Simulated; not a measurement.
A run for the program: R-PBE/def2-TZVPPD on H2O (SMILES O) with ghost functions, monomers drawn apart or pushed together. Files ending in .json are basis or fitting sets from the Basis Set Exchange.

Input:
```yaml
crystal:
  periodic: [false, false, false]
  atoms:
    - {symbol: O, position_ang: [-0.85127138, -0.15572208, 3.01496552]}
    - {symbol: H, position_ang: [0.06353170, -0.45013187, 3.08174969]}
    - {symbol: H, position_ang: [-1.29139185, -0.83556783, 2.49319130]}
basis:
  gaussian:
    orbitals: def2-TZVPPD.json
    ghost_atoms:
      - {symbol: C, position_ang: [-0.25341318, 1.63083710, 0.35151952]}
      - {symbol: Ge, position_ang: [0.36107738, -0.22090226, 0.16455308]}
      - {symbol: H, position_ang: [-0.69388115, 1.75868986, 1.33881518]}
      - {symbol: H, position_ang: [-0.99972265, 1.85843719, -0.40893760]}
      - {symbol: H, position_ang: [0.58377618, 2.31873543, 0.23758930]}
      - {symbol: H, position_ang: [1.41222320, -0.56167803, 1.24248981]}
      - {symbol: H, position_ang: [0.99942652, -0.46636205, -1.21691306]}
      - {symbol: H, position_ang: [-0.81507315, -1.20792001, 0.32634282]}
hamiltonian:
  xc: {name: PBE}
scf: {lower_state_search: off}
```

Program output:

```
WARN dft: RAYON_NUM_THREADS=1 ignored (pool sized by the plan → 1); use --threads N
Functional definition: PBE
these checks for a lower state are left out or cut short: stability, starts, cluster_reference, orbital_swaps, neighbouring_geometries, increment
integrals: 0.19 GiB planned
1138 factors; their error is unknown
mean field: 1.35 GiB planned
mean field evaluation 1: about -2072.8623 eV, gradient 6.0e1 eV
mean field evaluation 2: about -2042.1808 eV, gradient 1.3e2 eV
mean field evaluation 4: about -2078.5056 eV, gradient 1.2e0 eV
mean field evaluation 8: about -2078.5043 eV, gradient 2.2e-1 eV
mean field -2078.50430855 eV, -76.3836244784 hartree, gradient 3.8e-6 eV, S^2 0.000000; 0 other end points of the search recorded, 0 dependent functions left out
reference -2078.50434880 eV, -76.3836259575 hartree; 5, 5 occupied and 262, 262 virtual orbitals, 1138 factors
Total energy: -2078.50434880 eV, -76.3836259575 hartree
Checks for a lower state left out: stability, starts, cluster_reference, orbital_swaps, neighbouring_geometries, increment
```

The run converged.

Cost: roughly 1.9 core-seconds.
